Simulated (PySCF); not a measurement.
Gas-phase reaction: 3 BHF2 + NF3 → BF3.NH3 + 2 BF3

Method: PySCF energies plus ideal-gas RRHO corrections (1 bar). † marks an energy on the PBE0/def2-TZVP geometry and frequencies; other levels use their own. All species are closed-shell singlets. Adducts (BF3.NH3) have no counterpoise correction, and HF, PBE, BLYP, B3LYP and PBE0 lack dispersion. BF3.NH3: computed as isolated molecules; such fragments, hydroxides, amides, oligomers or adducts are transient or little studied in the gas.

BLYP/def2-TZVP† gives ΔH°(298 K) = -1071 kJ.

Task: What do PBE/def2-SVP, PBE0/def2-TZVP, HF/def2-TZVP† give?

Result: PBE/def2-SVP: -1119 kJ; PBE0/def2-TZVP: -1155 kJ; HF/def2-TZVP†: -1231 kJ. For scale, ΔH°(298 K) is -1071 kJ at this level, -1164 kJ at ωB97M-V/def2-TZVP†, and runs from -1265 to -816 kJ over the 20 levels computed.
